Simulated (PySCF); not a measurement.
Identify the unknown among the candidates.

All candidates are C4H7F.

| technique | computed result |
| --- | --- |
| NMR, other nuclei | isotropic shieldings of nuclei other than C and H, by class: 431 (1 F) ppm [GIAO PBE0/pcSseg-1] |
| Couplings | largest of the computed one-bond spin–spin couplings (means over like bonds): 19F–13C -240.0, 13C–1H +161.5, 13C–1H +158.8, 13C–1H +153.0 (×2), 13C–1H +132.8 (×3), 13C–13C +80.3, 13C–13C +50.2, 13C–13C +47.9 Hz [B3LYP/pcJ-1, spin–dipole term left out for some pairs] |
| 13C NMR | chemical shifts (computed TMS as zero) by class: 133.8 (1 C), 131.5 (1 C), 83.5 (1 C), 21.0 (1 C) ppm [GIAO PBE0/pcSseg-1] |
| 1H NMR | chemical shifts (computed TMS as zero) by class: 6.05 (1 H), 5.46 (1 H), 4.94 (2 H), 1.85 (3 H) ppm [GIAO PBE0/pcSseg-1] |
| Rotational structure | rotational constants A, B, C: 14.871, 2.528, 2.220 GHz [PBE0-D3(BJ)/def2-SVP] |
| XPS | C1s 290.4, C1s 290.4, C1s 290.9, C1s 293.2, F1s 692.5 eV [ΔSCF SCAN, pcX-2 on the ionised atom, pcseg-1 elsewhere, spin-free X2C] |
| Dipole | 1.65 D [PBE0/pcSseg-1] |

The electronic properties come from PySCF, for the isolated species, density fitting. Levels stand in brackets. Geometry: PBE0-D3(BJ)/def2-SVP, one conformer, isolated molecule. NMR classes are plain means over equivalent atoms (diastereotopic ones count apart unless rotation or inversion swaps them), as if these changed places fast.

Problem. Which candidate is it?
A. `CC/C=C/F`
B. `C/C=C/CF`
C. `C/C=C\CF`
D. `FCC1CC1`

Solution. B. It is `C/C=C/CF`. Numbering: `[CH3:1]/[CH:2]=[CH:3]/[CH2:4][F:5]`. Its formula, C4H7F, gives 1 degree of unsaturation: 0 rings and 1 π bond in the structure found. 4 carbons fall into 4 classes; from least to most shielded: alkene CH carbon [C3] (133.8 ppm), alkene CH carbon [C2] (131.5 ppm), sp3 C–F carbon [C4] (83.5 ppm), allylic carbon [C1] (21.0 ppm). Hydrogen classes from least to most shielded: 1 H on an alkene CH carbon, C2 (6.05 ppm), 1 H on an alkene CH carbon, C3 (5.46 ppm), 2 H on an sp3 C–F carbon, C4 (4.94 ppm), 3 H on an allylic carbon, C1 (1.85 ppm). The other shieldings belong to: 431 ppm, alkyl fluorine [F5]. The couplings run between: -240.0 Hz, alkyl fluorine [F5] and sp3 C–F carbon [C4]; +161.5 Hz, alkene CH carbon [C2] and its hydrogen; +158.8 Hz, alkene CH carbon [C3] and its hydrogen; +153.0 Hz, sp3 C–F carbon [C4] and its hydrogen (with 1 like pair); +132.8 Hz, allylic carbon [C1] and its hydrogen (with 2 like pairs); +80.3 Hz, alkene CH carbon [C2] and alkene CH carbon [C3]; +50.2 Hz, alkene CH carbon [C3] and sp3 C–F carbon [C4]; +47.9 Hz, allylic carbon [C1] and alkene CH carbon [C2]. The core levels belong to: C1s 290.4 eV, alkene CH carbon [C3]; C1s 290.4 eV, alkene CH carbon [C2]; C1s 290.9 eV, allylic carbon [C1]; C1s 293.2 eV, sp3 C–F carbon [C4]; F1s 692.5 eV, alkyl fluorine [F5]. The optimised geometry has point group Cs and is an asymmetric top.

The others, at the same levels:
- `CC/C=C/F` fails: its computed 13C shifts are 157.5 (1 C), 119.3 (1 C), 22.9 (1 C), 17.5 (1 C) ppm, core binding energies are C1s 290.6, C1s 290.7, C1s 291.1, C1s 292.6, F1s 692.9 eV and 1H shifts are 6.66 (1 H), 5.46 (1 H), 1.87 (2 H), 1.04 (3 H) ppm.
- `FCC1CC1` fails: it has 3 carbon classes against 4; its computed 13C shifts are 89.2 (1 C), 12.8 (1 C), 4.4 (2 C) ppm, core binding energies are C1s 290.9, C1s 290.9 (×2), C1s 293.1, F1s 692.2 eV and 1H shifts are 4.09 (2 H), 1.05 (1 H), 0.56 (2 H), 0.21 (2 H) ppm.
- `C/C=C\CF` fails: its computed 13C shifts are 135.4 (1 C), 135.2 (1 C), 78.8 (1 C), 15.7 (1 C) ppm, core binding energies are C1s 290.4, C1s 290.7, C1s 291.1, C1s 293.1, F1s 692.2 eV and rotational constant A is 13.457 GHz (against 14.871 GHz).

Each candidate is one conformer, not necessarily the lowest. The conformers computed, where there is a choice (atom-mapped SMILES and torsion angles):
- `[CH3:1]/[CH:2]=[CH:3]/[CH2:4][F:5]`: C2–C3–C4–F5 1°
- `[CH3:1][CH2:2]/[CH:3]=[CH:4]/[F:5]`: C1–C2–C3–C4 119°
- `[F:1][CH2:2][CH:3]1[CH2:4][CH2:5]1`: F1–C2–C3–C4 -150°
- `[CH3:1]/[CH:2]=[CH:3]\[CH2:4][F:5]`: C2–C3–C4–F5 -135°

One-bond C–F couplings are unscaled; at this level they come out some 30 % too large in size.

Timing: 11 timed runs behind this (inputs of 12 atoms) took 7.4 to 34 s of wall time each (median 26 s), on one thread of Arm Neoverse V1 or Intel Xeon Platinum 8375C. For example: PBE0/pcSseg-1 NMR shielding (4 runs), 7.4 to 11 s each; B3LYP/pcJ-1 indirect spin-spin coupling, 19 s; PBE0-D3(BJ)/def2-SVP geometry optimisation (2 runs), 26 to 29 s each. The times give a sense of scale, and aren't a controlled comparison. The hosts were shared, so the times are rough.
